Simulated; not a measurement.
**Nudged elastic band run: BFH5N**

The input (input.yaml):

```yaml
crystal:
  periodic: [false, false, false]
  atoms:
    - { symbol: B, position_ang: [0.040049, -0.302802, 0.227475] }
    - { symbol: "N", position_ang: [0.020202, -0.16155, 1.62669] }
    - { symbol: H, position_ang: [-0.812194, -0.335588, 2.182838] }
    - { symbol: H, position_ang: [0.868341, -0.114581, 2.184294] }
    - { symbol: H, position_ang: [1.095047, -0.22065, -0.345007] }
    - { symbol: H, position_ang: [-0.999297, -0.496192, -0.346863] }
    - { symbol: F, position_ang: [-0.33335, 2.530507, 0.826973] }
    - { symbol: H, position_ang: [-0.224297, 1.699257, 1.247301] }
basis:
  gaussian: { orbitals: def2-SVP }
hamiltonian:
  xc: b3lyp
neb:
  order_check: false
  images: 7
  f_tol: 0.05
  max_iterations: 60
  final_atoms:
    - { symbol: B, position_ang: [0.02359051, 0.39195753, 0.08985864] }
    - { symbol: "N", position_ang: [-0.1143455, 0.21692012, 1.75372514] }
    - { symbol: H, position_ang: [-0.36094772, -0.74366691, 2.00398621] }
    - { symbol: H, position_ang: [0.76711485, 0.45480415, 2.21693755] }
    - { symbol: H, position_ang: [0.93931925, -0.37248065, -0.19873883] }
    - { symbol: H, position_ang: [-1.08696918, 0.06660159, -0.31905468] }
    - { symbol: F, position_ang: [0.32526353, 1.7428746, -0.06271161] }
    - { symbol: H, position_ang: [-0.83852474, 0.84139057, 2.11969857] }
  initial_path:
    images:
      - { positions_ang: [[0.040049, -0.302802, 0.227475], [0.020202, -0.16155, 1.62669], [-0.812194, -0.335588, 2.182838], [0.868341, -0.114581, 2.184294], [1.095047, -0.22065, -0.345007], [-0.999297, -0.496192, -0.346863], [-0.33335, 2.530507, 0.826973], [-0.224297, 1.699257, 1.247301]] }
      - { positions_ang: [[0.03104785, -0.23219212, 0.17245572], [0.01442046, -0.11599986, 1.6967531], [-0.82949405, -0.31187171, 2.24700102], [0.86917028, -0.00970953, 2.24675565], [1.0804648, -0.1733256, -0.40468502], [-1.00553897, -0.38090891, -0.40794722], [-0.30077461, 2.27634065, 0.74133867], [-0.20479476, 1.5460681, 1.31202907]] }
      - { positions_ang: [[0.0220467, -0.16158224, 0.11743644], [0.00863891, -0.07044973, 1.7668162], [-0.84679411, -0.28815542, 2.31116404], [0.86999957, 0.09516194, 2.30921731], [1.06588261, -0.12600121, -0.46436304], [-1.01178094, -0.26562583, -0.46903143], [-0.26819923, 2.02217429, 0.65570434], [-0.18529252, 1.3928792, 1.37675714]] }
      - { positions_ang: [[0.01304555, -0.09097236, 0.06241717], [0.00285737, -0.02489959, 1.8368793], [-0.86409416, -0.26443913, 2.37532706], [0.87082885, 0.2000334, 2.37167896], [1.05130041, -0.07867681, -0.52404106], [-1.01802291, -0.15034274, -0.53011565], [-0.23562384, 1.76800794, 0.57007001], [-0.16579028, 1.2396903, 1.44148521]] }
      - { positions_ang: [[0.0040444, -0.02036248, 0.00739789], [-0.00292417, 0.02065054, 1.9069424], [-0.88139421, -0.24072284, 2.43949009], [0.87165814, 0.30490487, 2.43414061], [1.03671821, -0.03135242, -0.58371908], [-1.02426488, -0.03505965, -0.59119986], [-0.20304845, 1.51384158, 0.48443567], [-0.14628804, 1.0865014, 1.50621328]] }
      - { positions_ang: [[0.00893093, 0.08271752, 0.02801308], [-0.0307795, 0.06971793, 1.86863809], [-0.75128259, -0.36645886, 2.33061412], [0.84552231, 0.34237969, 2.37983985], [1.01236847, -0.11663447, -0.48747402], [-1.03994095, -0.00964434, -0.52316357], [-0.07097046, 1.57109984, 0.34764885], [-0.31934721, 1.02522369, 1.6595846]] }
      - { positions_ang: [[0.01381745, 0.18579753, 0.04862826], [-0.05863484, 0.11878533, 1.83033377], [-0.62117097, -0.49219487, 2.22173815], [0.81938649, 0.37985451, 2.32553908], [0.98801873, -0.20191653, -0.39122896], [-1.05561703, 0.01577097, -0.45512727], [0.06110754, 1.62835809, 0.21086203], [-0.49240639, 0.96394598, 1.81295593]] }
      - { positions_ang: [[0.01870398, 0.28887753, 0.06924345], [-0.08649017, 0.16785272, 1.79202946], [-0.49105934, -0.61793089, 2.11286218], [0.79325067, 0.41732933, 2.27123831], [0.96366899, -0.28719859, -0.29498389], [-1.0712931, 0.04118628, -0.38709097], [0.19318553, 1.68561635, 0.07407521], [-0.66546556, 0.90266827, 1.96632725]] }
      - { positions_ang: [[0.02359051, 0.39195753, 0.08985864], [-0.1143455, 0.21692012, 1.75372514], [-0.36094772, -0.74366691, 2.00398621], [0.76711485, 0.45480415, 2.21693755], [0.93931925, -0.37248065, -0.19873883], [-1.08696918, 0.06660159, -0.31905468], [0.32526353, 1.7428746, -0.06271161], [-0.83852474, 0.84139057, 2.11969857]] }
```

Run as:

```bash
$ dft run input.yaml --threads 1 --pin off --max-ram 2048MiB --backend cpu --events-out ev --progress --plain --runs-dir out
```

Output, in part (warnings, iteration lines, the closing report on the highest movable image, with atoms numbered from 0):

```
NEB end point (image 0): max|allowed force component| = 1.340e-2 eV/Å (the criterion of neb.relax_end_points is 1.000e-2)
NEB end point (image 8): max|allowed force component| = 6.950e-3 eV/Å (the criterion of neb.relax_end_points is 1.000e-2)
NEB iter   1: max|band force component| = 5.441e0 eV/Å  barrier→ = 2.3168 eV  barrier← = 3.2357 eV  Δτ_max = 0.1967 Å  (199 SCF iters)
NEB iter   2: max|band force component| = 2.920e0 eV/Å  barrier→ = 1.1509 eV  barrier← = 2.0697 eV  Δτ_max = 0.2000 Å  (190 SCF iters)
NEB iter   3: max|band force component| = 2.655e0 eV/Å  barrier→ = 0.7234 eV  barrier← = 1.6423 eV  Δτ_max = 0.2000 Å  (183 SCF iters)
NEB iter   4: max|band force component| = 1.462e0 eV/Å  barrier→ = 0.4405 eV  barrier← = 1.3593 eV  Δτ_max = 0.2000 Å  (175 SCF iters)
NEB iter   5: max|band force component| = 1.220e0 eV/Å  barrier→ = 0.3228 eV  barrier← = 1.2416 eV  Δτ_max = 0.0916 Å  (170 SCF iters)
NEB iter   6: max|band force component| = 5.167e-1 eV/Å  barrier→ = 0.3422 eV  barrier← = 1.2610 eV  Δτ_max = 0.0435 Å  (161 SCF iters)
NEB iter   7: max|band force component| = 7.540e-1 eV/Å  barrier→ = 0.3286 eV  barrier← = 1.2474 eV  CI = image 3  Δτ_max = 0.1287 Å  (152 SCF iters)
NEB iter   8: max|band force component| = 5.646e-1 eV/Å  barrier→ = 0.4611 eV  barrier← = 1.3800 eV  CI = image 3  Δτ_max = 0.0430 Å  (172 SCF iters)
NEB iter   9: max|band force component| = 2.850e-1 eV/Å  barrier→ = 0.4438 eV  barrier← = 1.3626 eV  CI = image 3  Δτ_max = 0.0201 Å  (162 SCF iters)
NEB iter  10: max|band force component| = 2.435e-1 eV/Å  barrier→ = 0.4394 eV  barrier← = 1.3582 eV  CI = image 3  Δτ_max = 0.0235 Å  (150 SCF iters)
NEB iter  11: max|band force component| = 5.200e-2 eV/Å  barrier→ = 0.4371 eV  barrier← = 1.3559 eV  CI = image 3  Δτ_max = 0.0051 Å  (154 SCF iters)
NEB iter  12: max|band force component| = 1.705e-2 eV/Å  barrier→ = 0.4368 eV  barrier← = 1.3556 eV  CI = image 3  Δτ_max = 0.0000 Å  (300 SCF iters)
Total energy: -4961.51551047 eV, -182.3323319736 hartree
Atom 0 at    -0.007830     0.090557     0.242344 Å, force     0.011139     0.003071     0.009153 eV/Å
Atom 1 at    -0.012874     0.077927     1.757336 Å, force    -0.014773    -0.005043     0.000047 eV/Å
Atom 2 at    -0.800717    -0.365766     2.223986 Å, force     0.007772     0.000292     0.002538 eV/Å
Atom 3 at     0.857023    -0.146863     2.234659 Å, force    -0.000367     0.003676    -0.002968 eV/Å
Atom 4 at     1.070469    -0.026226    -0.281232 Å, force    -0.001069     0.001663     0.000291 eV/Å
Atom 5 at    -1.011379    -0.308088    -0.290163 Å, force    -0.006939     0.000268    -0.004656 eV/Å
Atom 6 at    -0.247961     1.857411     0.367288 Å, force     0.000348    -0.003222     0.005823 eV/Å
Atom 7 at    -0.192230     1.419450     1.349483 Å, force     0.003888    -0.000706    -0.010227 eV/Å
Dipole moment:     0.030727    -0.253265     0.644884 e Å
```

It converged. A vibrational analysis at the climbing image gives one clearly imaginary mode, 703i cm⁻¹: a first-order saddle point. The orbitals stay closed-shell, which can raise the energy where a bond breaks towards radicals; this wasn't checked here.

Final band (atoms are numbered from 1 in the order of the input):

```tsv
image	path coordinate (Å)	energy (eV)	F7–H8 (Å)	B1–F7 (Å)	N2–H8 (Å)
0	0.00	0.00	0.94	2.92	1.91
1	0.37	0.03	0.94	2.60	1.89
2	0.75	0.21	0.96	2.19	1.70
3	1.12	0.44	1.08	1.79	1.41
4	1.58	-0.35	1.54	1.51	1.08
5	2.04	-0.83	2.11	1.41	1.02
6	2.50	-0.87	2.34	1.40	1.02
7	2.95	-0.90	2.47	1.39	1.02
8	3.41	-0.92	2.63	1.39	1.02
```

Time of the run: 2.7 min on 1 thread of Intel(R) Xeon(R) Platinum 8259CL CPU @ 2.50GHz (Skylake/Cascade Lake), on a shared host, peak memory 0.14 GiB.
